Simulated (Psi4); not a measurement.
# CH4OSi (SMILES CO[SiH]) at CAM-B3LYP/may-cc-pVTZ (density fitting, sweep point 7)

What is the vertical ionisation energy of CH4OSi at CAM-B3LYP/may-cc-pVTZ (density fitting, sweep point 7)? 

The calculation is run with Psi4 1.11.

### Step 1. The structure to begin with

CH4OSi: 7 atoms, total charge 0, spin state singlet. SMILES: `CO[SiH]`. The shape is that of a PBE0-D4/def2-TZVP optimisation. This is one conformer, not always the lowest.

Bond lengths: C1–O2 1.410 Å, O2–Si3 1.639 Å, C1–H4 1.092 Å, C1–H5 1.095 Å, C1–H6 1.092 Å, Si3–H7 1.552 Å. Angles: C1–O2–Si3 130.6°, O2–C1–H4 109.2°, O2–C1–H5 110.9°, O2–C1–H6 109.2°, O2–Si3–H7 97.1°, H4–C1–H5 109.5°, H4–C1–H6 108.5°, H5–C1–H6 109.5°.

### Step 2. The energy at CAM-B3LYP/may-cc-pVTZ (density fitting, sweep point 7)

calc.py

```python
import psi4

psi4.set_memory(1600000000)
psi4.set_num_threads(1)
psi4.core.set_output_file('psi4.out', False)

mol = psi4.geometry("""
C     -0.512400     0.485500    -0.338500
O     -0.443200    -0.446500     0.717600
Si     0.796900    -1.387300     1.229900
H     -1.296400     0.180800    -1.035500
H      0.443800     0.547500    -0.868700
H     -0.769300     1.467500     0.065400
H      1.841700    -0.915600     0.184100
symmetry c1
""")

options = {'basis': 'may-cc-pVTZ', 'puream': True, 'scf_type': 'df', 'dft_radial_points': 99, 'dft_spherical_points': 590}
psi4.set_options(options)

e_tot = psi4.energy('cam-b3lyp')
print(f'cam-b3lyp energy: {e_tot:.10f} Eh')
for k, v in sorted(psi4.core.scalar_variables().items()):
    print(f'{k:45s} {v:18.10f}')
```

The run is started by

```sh
$ python calc.py
```

psi4.out:

```text
[...]
  Running in c1 symmetry.
[...]
  Nuclear repulsion =  101.069904478392957
[...]
  Multiplicity = 1
[...]
  Nalpha       = 16
  Nbeta        = 16
[...]
    Number of basis functions: 162
[...]
   @DF-RKS iter   1:  -405.01887039920689   -5.16043e-01   4.32082e-03 ADIIS/DIIS
[...]
   @DF-RKS iter   8:  -405.21828691672152   -7.30358e-08   5.27364e-07 DIIS
[...]
    Orbital Energies [Eh]
    ---------------------
    Doubly Occupied:
       1A    -66.230030     2A    -19.223855     3A    -10.302166
       4A     -5.369344     5A     -3.732112     6A     -3.727769
       7A     -3.722831     8A     -1.112468     9A     -0.780707
      10A     -0.607799    11A     -0.537001    12A     -0.535394
      13A     -0.473085    14A     -0.389416    15A     -0.388218
      16A     -0.288745
[...]
  @DF-RKS Final Energy:  -405.21828691672152
   => Energetics <=
    Nuclear Repulsion Energy =            101.0699044783929565
    One-Electron Energy =                -759.0521419079730094
    Two-Electron Energy =                 279.9125934784808010
    DFT Exchange-Correlation Energy =     -27.1486429656222512
    Empirical Dispersion Energy =           0.0000000000000000
    VV10 Nonlocal Energy =                  0.0000000000000000
    Total Energy =                       -405.2182869167215244
[...]
 Multipole Moments:
 ------------------------------------------------------------------------------------
     Multipole            Electronic (a.u.)      Nuclear  (a.u.)        Total (a.u.)
 ------------------------------------------------------------------------------------
 L = 1.  Multiply by 2.5417464519 to convert [e a0] to [Debye]
 Dipole X            :          0.3666777           -0.3626770            0.0040007
 Dipole Y            :         -3.1858383            3.6121422            0.4263038
 Dipole Z            :          3.5484870           -4.0483827           -0.4998957
 Magnitude           :                                                    0.6569982
[...]
```

The script printed:

```text
cam-b3lyp energy: -405.2182869167 Eh
CURRENT ENERGY                                   -405.2182869167
CURRENT REFERENCE ENERGY                         -405.2182869167
DD SOLVATION ENERGY                                 0.0000000000
DFT FUNCTIONAL TOTAL ENERGY                      -405.2182869167
DFT TOTAL ENERGY                                 -405.2182869167
DFT VV10 ENERGY                                     0.0000000000
DFT XC ENERGY                                     -27.1486429656
GRID ELECTRONS ALPHA                               16.0000005162
GRID ELECTRONS BETA                                16.0000005162
GRID ELECTRONS TOTAL                               32.0000010324
NUCLEAR REPULSION ENERGY                          101.0699044784
ONE-ELECTRON ENERGY                              -759.0521419080
PCM POLARIZATION ENERGY                             0.0000000000
PE ENERGY                                           0.0000000000
SCF ITERATION ENERGY                             -405.2182869167
SCF ITERATIONS                                      8.0000000000
SCF TOTAL ENERGY                                 -405.2182869167
TWO-ELECTRON ENERGY                               279.9125934785
XC GRID RADIAL POINTS                              99.0000000000
XC GRID SPHERICAL POINTS                          590.0000000000
XC GRID TOTAL POINTS                           392584.0000000000
```

Run time: 26 s. Hardware: 1 thread of AMD EPYC 9R14 (Zen 4), shared host; peak memory 1.4 GiB.

### Step 3. The doublet cation at the same level

calc.py

```python
import psi4

psi4.set_memory(1600000000)
psi4.set_num_threads(1)
psi4.core.set_output_file('ch4osi.out', False)

molecule = psi4.geometry("""
1 2
C     -0.512400     0.485500    -0.338500
O     -0.443200    -0.446500     0.717600
Si     0.796900    -1.387300     1.229900
H     -1.296400     0.180800    -1.035500
H      0.443800     0.547500    -0.868700
H     -0.769300     1.467500     0.065400
H      1.841700    -0.915600     0.184100
symmetry c1
""")

options = {'basis': 'may-cc-pVTZ', 'reference': 'uks', 'puream': True, 'scf_type': 'df', 'dft_radial_points': 99, 'dft_spherical_points': 590, 'maxiter': 150}
psi4.set_options(options)

result = psi4.energy('cam-b3lyp')
print(f'total energy {result:.8f} hartree = {result * 27.211386:.5f} eV')
```

The run is started by

```sh
$ python calc.py
```

ch4osi.out:

```text
[...]
  Running in c1 symmetry.
[...]
  Nuclear repulsion =  101.069904478392957
[...]
  Multiplicity = 2
[...]
  Nalpha       = 16
  Nbeta        = 15
[...]
    Number of basis functions: 162
[...]
   @DF-UKS iter   1:  -404.68635914582637   -1.83532e-01   4.18552e-03 DIIS/ADIIS
[...]
   @DF-UKS iter   9:  -404.88833408249326   -8.58703e-07   8.97530e-07 DIIS
[...]
   @S^2 Observed:                7.602234921E-01
[...]
    Orbital Energies [Eh]
    ---------------------
    Alpha Occupied:
       1A    -66.557038     2A    -19.465147     3A    -10.490282
       4A     -5.691410     5A     -4.053307     6A     -4.050407
       7A     -4.047130     8A     -1.343118     9A     -0.986743
      10A     -0.848928    11A     -0.759373    12A     -0.734626
      13A     -0.723352    14A     -0.607502    15A     -0.603184
      16A     -0.598275
    Alpha Virtual:
      17A     -0.288271    18A     -0.189680    19A     -0.125758
      20A     -0.115292    21A     -0.089237    22A     -0.080675
      23A     -0.079419    24A     -0.052802    25A     -0.052361
[...]
  @DF-UKS Final Energy:  -404.88833408249326
   => Energetics <=
    Nuclear Repulsion Energy =            101.0699044783929565
    One-Electron Energy =                -750.9256221381957630
    Two-Electron Energy =                 271.9398144465379801
    DFT Exchange-Correlation Energy =     -26.9724308692283934
    Empirical Dispersion Energy =           0.0000000000000000
    VV10 Nonlocal Energy =                  0.0000000000000000
    Total Energy =                       -404.8883340824932588
[...]
 Multipole Moments:
 ------------------------------------------------------------------------------------
     Multipole            Electronic (a.u.)      Nuclear  (a.u.)        Total (a.u.)
 ------------------------------------------------------------------------------------
 L = 1.  Multiply by 2.5417464519 to convert [e a0] to [Debye]
 Dipole X            :          1.4549649           -0.3626770            1.0922879
 Dipole Y            :         -4.2205059            3.6121422           -0.6083637
 Dipole Z            :          4.2424837           -4.0483827            0.1941010
 Magnitude           :                                                    1.2652567
[...]
```

Standard output:

```text
total energy -404.88833408 hartree = -11017.57275 eV
```

Wall time 44 s (1 thread of AMD EPYC 9R14 (Zen 4), shared host); peak memory 1.4 GiB.

### Step 4. What came out

Level: CAM-B3LYP/may-cc-pVTZ (density fitting, sweep point 7).

```
                                          quantity          value
                      singlet CH4OSi: total energy  -405.21829 Eh
                     singlet CH4OSi: dipole moment         1.67 D
                       singlet CH4OSi: HOMO energy       -7.86 eV
                       singlet CH4OSi: LUMO energy       -0.99 eV
                     singlet CH4OSi: HOMO–LUMO gap        6.87 eV
                      doublet cation: total energy  -404.88833 Eh
doublet cation: HOMO energy (highest over α and β)      -16.28 eV
 doublet cation: LUMO energy (lowest over α and β)      -10.12 eV
                              doublet cation: ⟨S²⟩          0.760
vertical ionisation energy (to the doublet cation)       8.978 eV
```

What this shows: Removing an electron at fixed nuclei costs 8.98 eV (866 kJ/mol). −ε(HOMO) before ionisation, 7.86 eV, is 1.12 eV below this ionisation energy.
